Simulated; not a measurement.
Born–Oppenheimer molecular dynamics of BH₄NO (7 atoms, charge 0, multiplicity 1). It starts from a relaxed structure.

All numbers below come from RKS PBE0/def2-TZVP.

| Item | Value |
| --- | --- |
| ensemble | NVT, Nosé–Hoover chain |
| time step | 1 fs |
| steps asked | 100 |
| set temperature | 1000 K |
| thermostat | time constant 300 fs, chain length 3 |
| seed | 874852 |

Frames 1 fs apart, positions in Å.

Velocities at 60 fs (Å/ps):

```
B -8.01 -1.14 10.18
O 0.07 1.44 -5.88
H 1.61 11.96 8.90
N 5.33 2.45 -1.87
H -7.47 -8.21 -18.96
H 6.37 -19.74 8.06
H 10.19 -28.61 12.23
```

```xyz
7
Properties=species:S:1:pos:R:3 time_fs=60 energy_less_start_eV=0.406 T=420
B 0.079 0.051 0.041
O -0.018 -0.504 1.242
H -0.916 -0.528 1.610
N 1.242 -0.002 -0.765
H 2.126 -0.434 -0.332
H 1.476 0.627 -1.427
H -0.812 0.512 -0.543
7
Properties=species:S:1:pos:R:3 time_fs=61 energy_less_start_eV=0.441 T=367
B 0.071 0.050 0.051
O -0.018 -0.502 1.237
H -0.911 -0.516 1.617
N 1.248 -0.001 -0.766
H 2.110 -0.438 -0.355
H 1.485 0.619 -1.432
H -0.807 0.486 -0.531
7
Properties=species:S:1:pos:R:3 time_fs=62 energy_less_start_eV=0.356 T=471
B 0.065 0.049 0.057
O -0.018 -0.502 1.233
H -0.900 -0.503 1.621
N 1.255 -0.002 -0.763
H 2.081 -0.435 -0.384
H 1.498 0.633 -1.463
H -0.818 0.470 -0.523
7
Properties=species:S:1:pos:R:3 time_fs=63 energy_less_start_eV=0.389 T=429
B 0.060 0.049 0.060
O -0.019 -0.502 1.231
H -0.885 -0.489 1.623
N 1.261 -0.004 -0.758
H 2.054 -0.433 -0.412
H 1.509 0.656 -1.506
H -0.845 0.463 -0.519
7
Properties=species:S:1:pos:R:3 time_fs=64 energy_less_start_eV=0.480 T=311
B 0.057 0.049 0.060
O -0.019 -0.503 1.230
H -0.874 -0.476 1.626
N 1.266 -0.005 -0.754
H 2.045 -0.440 -0.432
H 1.514 0.674 -1.542
H -0.883 0.465 -0.518
7
Properties=species:S:1:pos:R:3 time_fs=65 energy_less_start_eV=0.435 T=373
B 0.056 0.051 0.056
O -0.019 -0.505 1.231
H -0.869 -0.463 1.632
N 1.268 -0.004 -0.750
H 2.062 -0.461 -0.440
H 1.508 0.675 -1.561
H -0.928 0.471 -0.516
7
Properties=species:S:1:pos:R:3 time_fs=66 energy_less_start_eV=0.317 T=543
B 0.055 0.053 0.048
O -0.018 -0.508 1.234
H -0.872 -0.450 1.642
N 1.270 -0.001 -0.748
H 2.096 -0.491 -0.440
H 1.492 0.659 -1.560
H -0.971 0.482 -0.512
7
Properties=species:S:1:pos:R:3 time_fs=67 energy_less_start_eV=0.258 T=631
B 0.054 0.056 0.036
O -0.017 -0.511 1.237
H -0.879 -0.437 1.653
N 1.272 0.003 -0.746
H 2.130 -0.519 -0.438
H 1.468 0.627 -1.541
H -1.007 0.493 -0.503
7
Properties=species:S:1:pos:R:3 time_fs=68 energy_less_start_eV=0.298 T=575
B 0.054 0.059 0.022
O -0.015 -0.514 1.242
H -0.885 -0.424 1.662
N 1.273 0.007 -0.744
H 2.149 -0.538 -0.439
H 1.440 0.588 -1.514
H -1.031 0.504 -0.489
7
Properties=species:S:1:pos:R:3 time_fs=69 energy_less_start_eV=0.362 T=496
B 0.053 0.063 0.007
O -0.014 -0.518 1.246
H -0.885 -0.413 1.668
N 1.276 0.009 -0.740
H 2.148 -0.543 -0.444
H 1.412 0.554 -1.498
H -1.042 0.514 -0.471
7
Properties=species:S:1:pos:R:3 time_fs=70 energy_less_start_eV=0.281 T=611
B 0.052 0.066 -0.010
O -0.013 -0.522 1.252
H -0.879 -0.403 1.669
N 1.278 0.010 -0.733
H 2.126 -0.534 -0.454
H 1.388 0.538 -1.510
H -1.039 0.523 -0.449
7
Properties=species:S:1:pos:R:3 time_fs=71 energy_less_start_eV=0.165 T=761
B 0.051 0.069 -0.026
O -0.013 -0.525 1.257
H -0.868 -0.394 1.667
N 1.280 0.009 -0.725
H 2.090 -0.517 -0.466
H 1.369 0.538 -1.549
H -1.024 0.531 -0.427
```

Of the whole run (100 fs, mean temperature of the second half 493 K): The conserved energy stayed within 5 meV per atom of its start (net change 4.7 meV per atom), so there is no drift, though single steps change it by up to 25 meV in the whole system, a sign of fast motions only just resolved. The mean temperature of the second half is 51 % below the set value. A run of 0.1 ps of so small a system gives no equilibrium averages.

Time of the run: 98 s on 2 threads of Arm Neoverse V2 (shared host), peak memory 0.18 GiB.
